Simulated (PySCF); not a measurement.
# quartet CF at 6 levels

Wanted: a comparison of 6 runs (UHF/STO-3G, UHF/3-21G, U-wB97M-V/cc-pVTZ, UB2PLYP/cc-pVTZ, UPBE/cc-pVTZ, USCS-MP2/cc-pVTZ) of quartet CF. Input form: a Python script.

Program for the calculation: PySCF 2.14.0.

6 further runs of the same task are left out: 6 set aside as unsound or not needed.

**1. Starting point**

CF has 2 atoms, charge 0, and is taken as a quartet. As SMILES of the parent species, `[C]F`. The coordinates come from a PBE0-D4/def2-TZVP relaxation. That shape belongs to the parent species and isn't relaxed for this state.

Bond lengths: C1–F2 1.268 Å.

**2. The energy at UHF/STO-3G (run 1)**

calc.py reads:

```python
from pyscf import gto, scf

mol = gto.Mole()
mol.atom = '''
C      0.000000     0.000000     0.005820
F      0.000000     0.000000     2.402447
'''
mol.basis = 'sto-3g'
mol.spin = 3
mol.verbose = 4
mol.max_memory = 1860
mol.unit = 'bohr'
mol.build()

myscf = scf.UHF(mol)
myscf.conv_tol = 1e-10
myscf.kernel()
if not myscf.converged:
    myscf = myscf.newton().run(myscf.mo_coeff, myscf.mo_occ)

e_final = myscf.e_tot
print('E = %.10f Eh' % e_final)
```

Command:

```
$ OMP_NUM_THREADS=1 python calc.py
```

The log of the run:

```text
PySCF version 2.14.0

[INPUT] num. atoms = 2
[INPUT] num. electrons = 15
[INPUT] charge = 0
[INPUT] spin (= nelec alpha-beta = 2S) = 3
[INPUT] symmetry False subgroup None
[INPUT] Mole.unit = bohr
[INPUT] Symbol           X                Y                Z      unit          X                Y                Z       unit  Magmom
[INPUT]  1 C      0.000000000000   0.000000000000   0.003079811368 AA    0.000000000000   0.000000000000   0.005820000000 Bohr   0.0
[INPUT]  2 F      0.000000000000   0.000000000000   1.271320202843 AA    0.000000000000   0.000000000000   2.402447000000 Bohr   0.0

nuclear repulsion = 22.5316663794575
number of shells = 6
number of NR pGTOs = 30
number of NR cGTOs = 10
basis = sto-3g
ecp = {}

******** <class 'pyscf.scf.uhf.UHF'> ********
method = UHF
initial guess = minao
damping factor = 0
level_shift factor = 0
DIIS = <class 'pyscf.scf.diis.CDIIS'>
diis_start_cycle = 1
diis_space = 8
diis_damp = 0
SCF conv_tol = 1e-10
SCF conv_tol_grad = None
SCF max_cycles = 50
direct_scf = True
direct_scf_tol = 1e-13
number electrons alpha = 9  beta = 6
Set gradient conv threshold to 1e-05
init E= -135.245468206333
[... the frontier-level lines of each cycle are left out ...]


cycle= 1 E= -135.197580789453  delta_E= 0.0479  |g|= 0.141  |ddm|= 1.76
cycle= 2 E= -135.219156455629  delta_E= -0.0216  |g|= 0.0572  |ddm|= 0.216
cycle= 3 E= -135.225089271416  delta_E= -0.00593  |g|= 0.0261  |ddm|= 0.129
cycle= 4 E= -135.226506886644  delta_E= -0.00142  |g|= 0.0122  |ddm|= 0.0746
cycle= 5 E= -135.226830350624  delta_E= -0.000323  |g|= 0.00293  |ddm|= 0.0456
cycle= 6 E= -135.226846683849  delta_E= -1.63e-05  |g|= 0.000381  |ddm|= 0.0121
cycle= 7 E= -135.226846786582  delta_E= -1.03e-07  |g|= 2.28e-05  |ddm|= 0.000573
cycle= 8 E= -135.226846787073  delta_E= -4.92e-10  |g|= 3.04e-06  |ddm|= 5.22e-05
cycle= 9 E= -135.226846787085  delta_E= -1.17e-11  |g|= 6.79e-07  |ddm|= 6.23e-06
Extra cycle  E= -135.226846787086  delta_E= -6.82e-13  |g|= 3.48e-07  |ddm|= 1.11e-06
converged SCF energy = -135.226846787086  <S^2> = 3.7514836  2S+1 = 4.0007417
E = -135.2268467871 Eh
```

Run time: 0.48 s. Hardware: 1 thread of Arm Neoverse V2, shared host; peak memory 0.099 GiB.

**3. The energy at UHF/3-21G (run 2)**

input.py reads:

```python
from pyscf import gto

molecule = gto.M(
    atom=[
    ('C', (-0.000000, 0.000000, 0.003080)),
    ('F', (0.000000, -0.000000, 1.271320)),
],
    basis='3-21g',
    spin=3,
    max_memory=1860,
    verbose=3,
    charge=0,
)

mf = molecule.UHF()
mf.conv_tol = 1e-10
mf.kernel()
if not mf.converged:
    mf = mf.newton().run(mf.mo_coeff, mf.mo_occ)

energy = mf.e_tot
print('E(%s) = %.9f' % ('HF', energy))
```

Command:

```
$ OMP_NUM_THREADS=1 python input.py
```

The log of the run:

```text
WARN: HOMO 0.0123348205018197 >= LUMO -0.417102633763387

converged SCF energy = -136.340742940511  <S^2> = 3.7541458  2S+1 = 4.0020724
E(HF) = -136.340742941
```

Wall time 0.58 s (1 thread of Arm Neoverse V2, shared host); peak memory 0.12 GiB.

Runs 3 to 5 aren't shown in full; the table further down has their settings and results.

**4. The energy at USCS-MP2/cc-pVTZ (run 6)**

mol.xyz reads:

```xyz
2
CF
C      0.000000     0.000000     0.003080
F      0.000000     0.000000     1.271320
```

calc.py reads:

```python
from pyscf import gto, scf, mp

molecule = gto.M(
    atom='mol.xyz',
    verbose=3,
    charge=0,
    basis='cc-pvtz',
    spin=3,
    max_memory=1860,
)

myscf = scf.UHF(molecule)
myscf.conv_tol = 1e-10
myscf.kernel()
if not myscf.converged:
    myscf = myscf.newton().run(myscf.mo_coeff, myscf.mo_occ)

pt = mp.MP2(myscf, frozen=2).run()
energy = myscf.e_tot + 1.2 * pt.e_corr_os + pt.e_corr_ss / 3
print('E(%s) = %.9f' % ('SCS-MP2', energy))
```

Command:

```
$ OMP_NUM_THREADS=1 python calc.py
```

The log of the run:

```text
WARN: HOMO -0.00345521573527811 >= LUMO -0.423476747989252

converged SCF energy = -137.140891222682  <S^2> = 3.7559586  2S+1 = 4.0029782
E(UMP2) = -137.453861532111  E_corr = -0.312970309429015
E(SCS-UMP2) = -137.435463017431  E_corr = -0.294571794749768
E(SCS-MP2) = -137.435463017
```

Run time: 0.97 s. Hardware: 1 thread of Arm Neoverse V2, shared host; peak memory 0.13 GiB.

**5. The series**

```
run              level  integration grid  nlc grid  energy (Eh)  dipole moment (D) of the reference  HOMO energy (eV)  LUMO energy (eV)  wall time
  1         UHF/STO-3G                 –         –  -135.226847                                0.88             -8.16              5.00     0.48 s
  2          UHF/3-21G                 –         –  -136.340743                                1.35            -11.26              0.49     0.58 s
  3  U-wB97M-V/cc-pVTZ                 5         1  -137.655345                                0.42             -8.89             -3.09       15 s
  4    UB2PLYP/cc-pVTZ                 5         –  -137.612909                                0.66             -8.38             -3.88      5.4 s
  5       UPBE/cc-pVTZ                 5         –  -137.557068                                0.29             -5.00                 –      4.5 s
  6   USCS-MP2/cc-pVTZ                 –         –  -137.435463                                0.92            -11.51              0.10     0.97 s
```

**6. Outcome**

| quantity | value |
| --- | --- |
| run 6: total energy | -137.43546 Eh |
| run 6: dipole moment (Hartree–Fock density) | 0.92 D |
| run 6: HOMO energy (Hartree–Fock orbitals) (highest over α and β) | -11.51 eV |
| run 6: LUMO energy (Hartree–Fock orbitals) (lowest over α and β) | 0.10 eV |
| run 6: correlation energy (2 core orbitals frozen) | -294.6 mEh |
| run 6: ⟨S²⟩ of the reference determinant | 3.756 |

**Reading.** Over runs 1, 2, 3, 4, 5 the dipole moment (its size) runs from 0.29 D (UPBE/cc-pVTZ) to 1.35 D (UHF/3-21G). The two ends differ in method and basis. Totals of different functionals can't be ranked against each other. In run 1 the basis is minimal, so the values are rough. All runs together took 27 s, the longest 15 s.
